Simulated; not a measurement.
Program: an electronic-structure code.

The input (input.yaml):

```yaml
crystal:
  periodic: [false, false, false]
  atoms:
    - { symbol: F, position_ang: [0.040245, -0.564586, 1.212407] }
    - { symbol: C, position_ang: [0.11071, 0.019625, 0.02924] }
    - { symbol: F, position_ang: [0.83875, -0.740829, -0.769393] }
    - { symbol: Cl, position_ang: [-1.508277, 0.207589, -0.639783] }
    - { symbol: H, position_ang: [0.568572, 1.0045, 0.126128] }
basis:
  gaussian: { orbitals: def2-SVP }
hamiltonian:
  xc: { name: BHLYP }
md:
  timestep: 0.25
  n_steps: 25
  ensemble: NVE
  temperature: 300.0
  initial_velocities: maxwell_boltzmann
  seed: 905464
  friction: 0.01
  masses: [{ species: H, mass: 2.014 }]
```

Launched with:

```bash
$ dft run input.yaml --threads 1 --pin off --max-ram 2048MiB --backend cpu --events-out ev --progress --plain --runs-dir out
```

Q: What does the program answer?

A: The program refused the input.

```
Error: YAML parse error: error: line 16 column 13: unknown variant `NVE`, expected one of nve, nve_milne, nvt_langevin, nvt_nose_hoover, npt_langevin
  --> <input>:16:13
   |
14 |   timestep: 0.25
15 |   n_steps: 25
16 |   ensemble: NVE
   |             ^ unknown variant `NVE`, expected one of nve, nve_milne, nvt_langevin, nvt_nose_hoover, npt_langevin
17 |   temperature: 300.0
18 |   initial_velocities: maxwell_boltzmann
```

Time and hardware: the BHLYP/def2-SVP dynamics run behind this (5 atoms in its input) lasted 0.02 s of wall time on one thread of Arm Neoverse V1. The host was shared, and the program was a development build.
